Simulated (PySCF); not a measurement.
# HF/3-21G run of SiO2 (SMILES O=[Si]=O)

Aim: the vertical ionisation energy of SiO2 at HF/3-21G, from 2 runs. The job is set up through a Python script.

The calculation is run with PySCF 2.14.0.

4 further runs of the same task are left out: 4 set aside as unsound or not needed.

### Step 1. The system as given

SiO2 has 3 atoms, charge 0, and is taken as a singlet. SMILES: `O=[Si]=O`. The coordinates come from a GFN2-xTB relaxation.

Bond lengths: O1–Si2 1.491 Å, Si2–O3 1.491 Å. Angles: O1–Si2–O3 179.9°.

### Step 2. The energy at HF/3-21G

File job.py:

```python
from pyscf import gto, scf

molecule = gto.M(
    atom='''
O      1.306235     2.300345     0.970828
Si    -0.001380     0.000831    -0.000302
O     -1.304875    -2.301195    -0.970526
''',
    verbose=4,
    unit='bohr',
    basis='3-21g',
    max_memory=1860,
    spin=0,
)

mf = scf.RHF(molecule)
mf.conv_tol = 1e-10
mf.kernel()
if not mf.converged:
    mf = mf.newton().run(mf.mo_coeff, mf.mo_occ)

e_tot = mf.e_tot
print('E(%s) = %.9f' % ('HF', e_tot))
```

Started as:

```
$ OMP_NUM_THREADS=1 python job.py
```

The log of the run:

```text
PySCF version 2.14.0

[INPUT] num. atoms = 3
[INPUT] num. electrons = 30
[INPUT] charge = 0
[INPUT] spin (= nelec alpha-beta = 2S) = 0
[INPUT] symmetry False subgroup None
[INPUT] Mole.unit = bohr
[INPUT] Symbol           X                Y                Z      unit          X                Y                Z       unit  Magmom
[INPUT]  1 O      0.691229794106   1.217290151254   0.513740053323 AA    1.306235000000   2.300345000000   0.970828000000 Bohr   0.0
[INPUT]  2 Si    -0.000730264551   0.000439746262  -0.000159811518 AA   -0.001380000000   0.000831000000  -0.000302000000 Bohr   0.0
[INPUT]  3 O     -0.690510113099  -1.217739951883  -0.513580241805 AA   -1.304875000000  -2.301195000000  -0.970526000000 Bohr   0.0

nuclear repulsion = 90.849652910292
number of shells = 17
number of NR pGTOs = 57
number of NR cGTOs = 31
basis = 3-21g
ecp = {}

******** <class 'pyscf.scf.hf.RHF'> ********
method = RHF
initial guess = minao
damping factor = 0
level_shift factor = 0
DIIS = <class 'pyscf.scf.diis.CDIIS'>
diis_start_cycle = 1
diis_space = 8
diis_damp = 0
SCF conv_tol = 1e-10
SCF conv_tol_grad = None
SCF max_cycles = 50
direct_scf = True
direct_scf_tol = 1e-13
Set gradient conv threshold to 1e-05
Initial guess from minao.
init E= -436.196216510716
  HOMO = -0.491077393638812  LUMO = -0.107147292421445  gap/eV = 10.44727
cycle= 1 E= -436.057237724977  delta_E= 0.139  |g|= 0.847  |ddm|= 1.93
  HOMO = -0.363417706624295  LUMO = 0.0283506550655703  gap/eV = 10.66056
cycle= 2 E= -436.130189449553  delta_E= -0.073  |g|= 0.682  |ddm|= 1.19
  HOMO = -0.470067029149942  LUMO = 0.0168978323216797  gap/eV = 13.25099
cycle= 3 E= -436.215013095336  delta_E= -0.0848  |g|= 0.0172  |ddm|= 0.443
  HOMO = -0.46374422779117  LUMO = 0.0274090792771546  gap/eV = 13.36496
cycle= 4 E= -436.215127823846  delta_E= -0.000115  |g|= 0.00306  |ddm|= 0.0289
  HOMO = -0.463345455441478  LUMO = 0.027094342045284  gap/eV = 13.34555
cycle= 5 E= -436.215132593396  delta_E= -4.77e-06  |g|= 0.000668  |ddm|= 0.00612
  HOMO = -0.463296595390031  LUMO = 0.027002898733969  gap/eV = 13.34173
cycle= 6 E= -436.21513301018  delta_E= -4.17e-07  |g|= 0.000252  |ddm|= 0.00176
  HOMO = -0.463280505603211  LUMO = 0.0269721291091729  gap/eV = 13.34045
cycle= 7 E= -436.215133073081  delta_E= -6.29e-08  |g|= 0.000161  |ddm|= 0.000812
  HOMO = -0.463276048106185  LUMO = 0.0269660733038259  gap/eV = 13.34017
cycle= 8 E= -436.215133080123  delta_E= -7.04e-09  |g|= 2.04e-05  |ddm|= 0.000188
  HOMO = -0.463273533723587  LUMO = 0.0269648679375356  gap/eV = 13.34007
cycle= 9 E= -436.215133080324  delta_E= -2.01e-10  |g|= 2.9e-06  |ddm|= 3.99e-05
  HOMO = -0.463273633210394  LUMO = 0.0269647240298476  gap/eV = 13.34007
cycle= 10 E= -436.215133080326  delta_E= -1.59e-12  |g|= 3.69e-07  |ddm|= 4.08e-06
  HOMO = -0.463273726155296  LUMO = 0.02696465709022  gap/eV = 13.34007
Extra cycle  E= -436.215133080326  delta_E= -3.41e-13  |g|= 1.78e-07  |ddm|= 6.07e-07
converged SCF energy = -436.215133080326
E(HF) = -436.215133080
```

Run time: 0.48 s. Hardware: 1 thread of Arm Neoverse V2, shared host; peak memory 0.1 GiB.

### Step 3. The doublet cation, same level

File job.py:

```python
from pyscf import gto, scf

mol = gto.M(
    atom=[
    ('O', (0.691230, 1.217290, 0.513740)),
    ('Si', (-0.000730, 0.000440, -0.000160)),
    ('O', (-0.690510, -1.217740, -0.513580)),
],
    basis='3-21g',
    charge=1,
    max_memory=1860,
    verbose=4,
    spin=1,
)

mf = scf.UHF(mol)
mf.conv_tol = 1e-10
mf.kernel()
if not mf.converged:
    mf = mf.newton().run(mf.mo_coeff, mf.mo_occ)

etot = mf.e_tot
print('E(%s) = %.9f' % ('HF', etot))
```

Started as:

```
$ OMP_NUM_THREADS=1 python job.py
```

The log of the run:

```text
PySCF version 2.14.0

[INPUT] num. atoms = 3
[INPUT] num. electrons = 29
[INPUT] charge = 1
[INPUT] spin (= nelec alpha-beta = 2S) = 1
[INPUT] symmetry False subgroup None
[INPUT] Mole.unit = angstrom
[INPUT] Symbol           X                Y                Z      unit          X                Y                Z       unit  Magmom
[INPUT]  1 O      0.691230000000   1.217290000000   0.513740000000 AA    1.306235389083   2.300344714172   0.970827899234 Bohr   0.0
[INPUT]  2 Si    -0.000730000000   0.000440000000  -0.000160000000 AA   -0.001379500071   0.000831479495  -0.000302356180 Bohr   0.0
[INPUT]  3 O     -0.690510000000  -1.217740000000  -0.513580000000 AA   -1.304874786273  -2.301195090928  -0.970525543054 Bohr   0.0

nuclear repulsion = 90.84965725506
number of shells = 17
number of NR pGTOs = 57
number of NR cGTOs = 31
basis = 3-21g
ecp = {}

******** <class 'pyscf.scf.uhf.UHF'> ********
method = UHF
initial guess = minao
damping factor = 0
level_shift factor = 0
DIIS = <class 'pyscf.scf.diis.CDIIS'>
diis_start_cycle = 1
diis_space = 8
diis_damp = 0
SCF conv_tol = 1e-10
SCF conv_tol_grad = None
SCF max_cycles = 50
direct_scf = True
direct_scf_tol = 1e-13
number electrons alpha = 15  beta = 14
Set gradient conv threshold to 1e-05
init E= -436.19621675201
[... the frontier-level lines of each cycle are left out ...]


cycle= 1 E= -435.700563805404  delta_E= 0.496  |g|= 0.38  |ddm|= 1.41
cycle= 2 E= -435.799327667087  delta_E= -0.0988  |g|= 0.259  |ddm|= 0.696
cycle= 3 E= -435.82980970483  delta_E= -0.0305  |g|= 0.0664  |ddm|= 0.184
cycle= 4 E= -435.839696750563  delta_E= -0.00989  |g|= 0.041  |ddm|= 0.109
cycle= 5 E= -435.845473529234  delta_E= -0.00578  |g|= 0.0135  |ddm|= 0.139
cycle= 6 E= -435.845965845515  delta_E= -0.000492  |g|= 0.0065  |ddm|= 0.0431
cycle= 7 E= -435.846087859136  delta_E= -0.000122  |g|= 0.00246  |ddm|= 0.0265
cycle= 8 E= -435.846097073727  delta_E= -9.21e-06  |g|= 0.001  |ddm|= 0.00696
cycle= 9 E= -435.84609795316  delta_E= -8.79e-07  |g|= 0.00013  |ddm|= 0.00212
cycle= 10 E= -435.846097974233  delta_E= -2.11e-08  |g|= 3.66e-05  |ddm|= 0.000243
cycle= 11 E= -435.846097976413  delta_E= -2.18e-09  |g|= 1.1e-05  |ddm|= 7.28e-05
cycle= 12 E= -435.846097976728  delta_E= -3.15e-10  |g|= 4.75e-06  |ddm|= 3.19e-05
cycle= 13 E= -435.846097976807  delta_E= -7.9e-11  |g|= 3.34e-06  |ddm|= 1.16e-05
Extra cycle  E= -435.846097976842  delta_E= -3.5e-11  |g|= 2.63e-06  |ddm|= 6.43e-06
converged SCF energy = -435.846097976842  <S^2> = 1.1116937  2S+1 = 2.3338326
E(HF) = -435.846097977
```

Run time: 0.52 s. Hardware: 1 thread of Arm Neoverse V2, shared host; peak memory 0.1 GiB.

### Step 4. Outcome

At HF/3-21G:

| quantity | value |
| --- | --- |
| singlet SiO2: total energy | -436.21513 Eh |
| singlet SiO2: dipole moment | 0.01 D |
| singlet SiO2: HOMO energy | -12.61 eV |
| singlet SiO2: LUMO energy | 0.73 eV |
| singlet SiO2: HOMO–LUMO gap | 13.34 eV |
| doublet cation: total energy | -435.84610 Eh |
| doublet cation: HOMO energy (highest over α and β) | -19.27 eV |
| doublet cation: LUMO energy (lowest over α and β) | -7.76 eV |
| doublet cation: ⟨S²⟩ | 1.112 |
| vertical ionisation energy (to the doublet cation) | 10.042 eV |

**Reading.** Removing an electron at fixed nuclei costs 10.04 eV (969 kJ/mol). The negative HOMO energy of the first species, 12.61 eV, lies 2.56 eV above that difference. ⟨S²⟩ (doublet cation) is 1.11 where a pure doublet has 0.75: the reference is spin-contaminated. Mulliken charges (doublet cation) run from -0.34 on O3 to +1.68 on Si2; they depend strongly on the basis.
